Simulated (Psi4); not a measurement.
# BHLYP/cc-pVDZ run of H2SO4 (sulfuric acid)

What is the energy change on altering one bond length of H2SO4 (sulfuric acid) at BHLYP/cc-pVDZ? 

The calculation is run with Psi4 1.11.

6 further runs of the same task are left out: 3 that didn't finish, 3 set aside as unsound or not needed. Runs told in other sessions of the task aren't counted.

## Step 1: The molecule

H2SO4: 7 atoms, total charge 0, spin state singlet. As SMILES, `O=S(=O)(O)O`. The shape is that of a PBE0-D4/def2-TZVP optimisation. This is one conformer, not always the lowest.

Bond lengths: O1–S2 1.416 Å, S2–O3 1.416 Å, S2–O4 1.580 Å, S2–O5 1.580 Å, O4–H6 0.967 Å, O5–H7 0.967 Å. Angles: O1–S2–O3 123.9°, O1–S2–O4 105.7°, O1–S2–O5 108.7°, O3–S2–O4 108.7°, O3–S2–O5 105.7°, O4–S2–O5 102.2°, S2–O4–H6 108.9°, S2–O5–H7 108.9°.

## Step 2: Energy and gradient at BHLYP/cc-pVDZ

The input, job.dat:

```
memory 2200 mb

molecule {
  0 1
  O
  S 1 1.41595
  O 2 1.415959 1 123.94374
  O 2 1.580265 1 105.66845 3 -126.11875
  O 2 1.580273 1 108.66502 4 -109.06303
  H 4 0.967215 2 108.85249 1 162.33265
  H 5 0.967214 2 108.85201 1 27.35242
  symmetry c1
  no_reorient
  no_com
}

set {
  puream true
  e_convergence 1e-09
  d_convergence 1e-08
  scf_type pk
  dft_radial_points 99
  dft_spherical_points 590
}

energy_value, wavefunction = gradient('bhhlyp/cc-pVDZ', return_wfn=True)
oeprop(wavefunction, 'QUADRUPOLE', 'MULLIKEN_CHARGES', 'DIPOLE')
print_variables()
```

Command:

```bash
$ psi4 -i job.dat -o job.out -n 1
```

job.out, shortened:

```text
[...]
  Running in c1 symmetry.
[...]
  Nuclear repulsion =  290.956771368156012
[...]
  Multiplicity = 1
[...]
  Nalpha       = 25
  Nbeta        = 25
[...]
    Number of basis functions: 84
[...]
   @RKS iter   1:  -699.74017243658454    6.15468e-01   1.10847e-02 ADIIS/DIIS
[...]
   @RKS iter  12:  -700.05826328455555    2.27374e-13   1.96687e-09 DIIS
[...]
    Orbital Energies [Eh]
    ---------------------
    Doubly Occupied:
       1A    -90.374947     2A    -19.773460     3A    -19.773457
       4A    -19.707271     5A    -19.707259     6A     -8.612363
       7A     -6.470969     8A     -6.470501     9A     -6.469895
      10A     -1.366331    11A     -1.232919    12A     -1.207905
      13A     -1.193477    14A     -0.797538    15A     -0.721174
      16A     -0.623242    17A     -0.609149    18A     -0.578222
      19A     -0.525251    20A     -0.507657    21A     -0.466531
      22A     -0.453995    23A     -0.417946    24A     -0.414849
      25A     -0.398471
[...]
  @RKS Final Energy:  -700.05826328455555
   => Energetics <=
    Nuclear Repulsion Energy =            290.9567713681560122
    One-Electron Energy =               -1541.7005607103633338
    Two-Electron Energy =                 582.1583927747828966
    DFT Exchange-Correlation Energy =     -31.4728667171311436
    Empirical Dispersion Energy =           0.0000000000000000
    VV10 Nonlocal Energy =                  0.0000000000000000
    Total Energy =                       -700.0582632845555509
[...]
  -Total Gradient:
     Atom            X                  Y                   Z
    ------   -----------------  -----------------  -----------------
       1       -0.000607717191    -0.001232075168     0.035513249368
       2       -0.000005182122    -0.003781179720    -0.002027901364
       3        0.000609166047     0.028762465024    -0.020843967372
       4        0.014779563794    -0.011080445696    -0.010476047773
       5       -0.014775072478    -0.014875238686    -0.003340815409
       6       -0.000780731918    -0.000700624026     0.003972268965
       7        0.000779958817     0.002903228533    -0.002798840707
[...]
 Multipole Moments:
 ------------------------------------------------------------------------------------
     Multipole            Electronic (a.u.)      Nuclear  (a.u.)        Total (a.u.)
 ------------------------------------------------------------------------------------
 L = 1.  Multiply by 2.5417464519 to convert [e a0] to [Debye]
 Dipole X            :         -0.0000294            0.0000091           -0.0000202
 Dipole Y            :         -0.7312528            1.8671821            1.1359294
 Dipole Z            :         -0.3892982            0.9939784            0.6046801
 Magnitude           :                                                    1.2868464
 L = 2.  Multiply by 1.3450342976 to convert [e a0^2] to [Debye ang]
 Quadrupole XX       :       -124.6656725          101.2442127          -23.4214598
 Quadrupole XY       :         -0.7813458            2.6886351            1.9072893
[...]
  Mulliken Charges: (a.u.)
   Center  Symbol    Alpha    Beta     Spin     Total
       1     O     4.22904  4.22904  0.00000 -0.45807
       2     S     7.41533  7.41533  0.00000  1.16933
       3     O     4.22904  4.22904  0.00000 -0.45808
       4     O     4.16447  4.16447  0.00000 -0.32894
       5     O     4.16447  4.16447  0.00000 -0.32895
       6     H     0.39882  0.39882  0.00000  0.20236
       7     H     0.39882  0.39882  0.00000  0.20236
   Total alpha = 25.00000, Total beta = 25.00000, Total charge =  0.00000
  Variable Map:
[...]
```

It took 44 s on 1 thread of Intel Xeon Platinum 8259CL at 2.50GHz (Skylake/Cascade Lake), shared host; peak memory 1.2 GiB.

## Step 3: The distorted shape at the same level

The input, run.py:

```python
import psi4

psi4.set_memory('2200 MB')
psi4.set_num_threads(1)
psi4.core.set_output_file('output.dat', False)

geom = psi4.geometry("""
0 1
O     -1.468517    -1.535019    -1.260421
S     -0.926397    -1.290959     0.024669
O     -1.659117    -1.419949     1.229419
O      0.179190     1.327270    -0.092530
O      0.360533    -2.189219     0.209609
H      0.309320     1.652230     0.809120
H      0.748113    -2.362679    -0.659411
symmetry c1
no_reorient
no_com
""")

psi4.set_options({
    'basis': 'cc-pVDZ',
    'puream': True,
    'e_convergence': 1e-09,
    'd_convergence': 1e-08,
    'scf_type': 'pk',
    'dft_radial_points': 99,
    'dft_spherical_points': 590,
})

energy_value, wavefunction = psi4.gradient("bhhlyp", return_wfn=True)
psi4.oeprop(wavefunction, "QUADRUPOLE", "LOWDIN_CHARGES", "MAYER_INDICES", title="BHHLYP")
print('gradient / Eh bohr^-1')
print(energy_value.np.round(6))
print(f'energy = {wavefunction.energy():.10f} Eh')
```

Command:

```bash
$ python run.py
```

output.dat, shortened:

```text
[...]
  Running in c1 symmetry.
[...]
  Nuclear repulsion =  255.643004243285276
[...]
  Multiplicity = 1
[...]
  Nalpha       = 25
  Nbeta        = 25
[...]
    Number of basis functions: 84
[...]
   @RKS iter   1:  -699.33441044506549    2.88164e-01   1.27695e-02 DIIS/ADIIS
[...]
   @RKS iter  18:  -699.88683755846034   -3.63798e-12   3.65831e-09 DIIS
[...]
  @RKS Final Energy:  -699.88683755846034
   => Energetics <=
    Nuclear Repulsion Energy =            255.6430042432852758
    One-Electron Energy =               -1471.1553412595292230
    Two-Electron Energy =                 546.9769222548665084
    DFT Exchange-Correlation Energy =     -31.3514227970829111
    Empirical Dispersion Energy =           0.0000000000000000
    VV10 Nonlocal Energy =                  0.0000000000000000
    Total Energy =                       -699.8868375584603427
[...]
  -Total Gradient:
     Atom            X                  Y                   Z
    ------   -----------------  -----------------  -----------------
       1        0.017063379319     0.000235055585     0.045319082323
       2       -0.037723246697    -0.052239471576    -0.010580009050
       3        0.021461511161    -0.004297690677    -0.035823314827
       4        0.016461596516     0.043793139765     0.003989283815
       5       -0.019936618611     0.005841245923     0.000475837114
       6        0.003780746928     0.008418255239    -0.002223092744
       7       -0.001125178610    -0.001757274103    -0.001150375187
[...]
 Multipole Moments:
 ------------------------------------------------------------------------------------
     Multipole            Electronic (a.u.)      Nuclear  (a.u.)        Total (a.u.)
 ------------------------------------------------------------------------------------
 L = 1.  Multiply by 2.5417464519 to convert [e a0] to [Debye]
 Dipole X            :         65.8806318          -65.1354713            0.7451605
 Dipole Y            :         97.2861720          -98.0789194           -0.7927474
 Dipole Z            :         -2.2828183            2.3300871            0.0472688
 Magnitude           :                                                    1.0890120
 L = 2.  Multiply by 1.3450342976 to convert [e a0^2] to [Debye ang]
 Quadrupole XX       :       -223.3195974          196.2556181          -27.0639793
 Quadrupole XY       :       -182.2009167          179.7940163           -2.4069004
[...]
```

The script printed:

```text
gradient / Eh bohr^-1
[[ 0.017063  0.000235  0.045319]
 [-0.037723 -0.052239 -0.01058 ]
 [ 0.021462 -0.004298 -0.035823]
 [ 0.016462  0.043793  0.003989]
 [-0.019937  0.005841  0.000476]
 [ 0.003781  0.008418 -0.002223]
 [-0.001125 -0.001757 -0.00115 ]]
energy = -699.8868375585 Eh
```

Wall time 42 s (1 thread of Intel Xeon Platinum 8259CL at 2.50GHz (Skylake/Cascade Lake), shared host); peak memory 1.1 GiB.

## Step 4: Results

Level: BHLYP/cc-pVDZ.

| quantity | value |
| --- | --- |
| first shape: total energy | -700.05826 Eh |
| first shape: dipole moment | 3.27 D |
| first shape: HOMO energy | -10.84 eV |
| first shape: LUMO energy | 1.48 eV |
| first shape: HOMO–LUMO gap | 12.33 eV |
| first shape: largest force on an atom | 1.828 eV/Å |
| distorted shape: total energy | -699.88684 Eh |
| distorted shape: dipole moment | 2.77 D |
| distorted shape: HOMO energy | -8.77 eV |
| distorted shape: LUMO energy | -4.22 eV |
| distorted shape: HOMO–LUMO gap | 4.55 eV |
| distorted shape: largest force on an atom | 3.358 eV/Å |
| energy change with the S2–O4 bond stretched from 1.580 to 2.845 Å | 4.665 eV |

In words: With the S2–O4 bond stretched from 1.580 to 2.845 Å the energy rises by 4.66 eV (108 kcal/mol). The first shape isn't relaxed at this level, so the change isn't measured from a minimum. A restricted reference can't describe the breaking bond well at this length. The largest force (first shape) is 1.83 eV/Å: the shape isn't a stationary point for this species at this level. Mulliken charges (first shape) run from -0.46 on O3 to +1.17 on S2; they depend strongly on the basis.
